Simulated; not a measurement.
Relaxed structures of C$_{2}$H$_{3}$OS (charge -1), singlet (PBE0-D4/def2-TZVPD; forces vanish, vibrations not checked; lower isomers may exist, and structures with a doubtful reference or unclear bonds are left out; Å). Basis: def2-TZVPPD; cores frozen in the correlated methods.

Q: Rank them by CCSD(T) energy, lowest first, and give each one's height above the lowest. Links in brackets join atoms within 1.22 times the sum of their covalent radii (1.1 for two metals). (Judge from chemistry; the value comes from the calculation.)
A.
C₂H₃OS ([CH3][C][O][S]), total charge -1
```
7
angstrom
C 0.1751 0.6442 0.0142
C 0.0964 -0.8682 0.1206
O 1.1662 -1.2577 0.6877
S 1.5058 -2.9537 1.0190
H 1.0954 1.0861 0.4270
H -0.7012 1.0666 0.5200
H 0.0717 0.9165 -1.0428
```
B.
C₂H₃OS ([CH3][C]([O])[S]), total charge -1
```
7
angstrom
C 0.1719 0.6652 0.0060
C -0.0726 -0.8441 0.0731
O 0.7674 -1.5324 0.6468
S -1.5255 -1.3914 -0.6789
H 1.1197 0.9136 0.4934
H -0.6491 1.1950 0.4951
H 0.1881 0.9941 -1.0355
```
C.
C₂H₃OS ([CH2][C]([O])[SH]), total charge -1
```
7
angstrom
C 0.3753 0.4972 -0.1736
C -0.1385 -0.7420 0.0808
O 0.1462 -1.6440 0.8687
S -1.6192 -1.1190 -1.1076
H 1.2414 0.8338 0.3865
H -2.0134 -2.1886 -0.4028
H -0.0739 1.1524 -0.9073
```

A: By the calculation: B (0.000 eV), C (1.114 eV), A (3.638 eV). Heights count from the lowest.

T1 diagnostic: at most 0.022. The restricted Hartree–Fock reference is unstable towards an unrestricted one at one or more of these structures.

For scale, one of the runs: CCSD(T)/def2-TZVPPD, 216 basis functions, launched by `dft run in.yaml --threads 2 --pin off --events-out ev --progress --plain --max-ram 4352MiB`. Hardware: 2 CPU threads of an Arm Neoverse V2, shared host. Wall time 120 s; peak host memory 3.2 GiB.
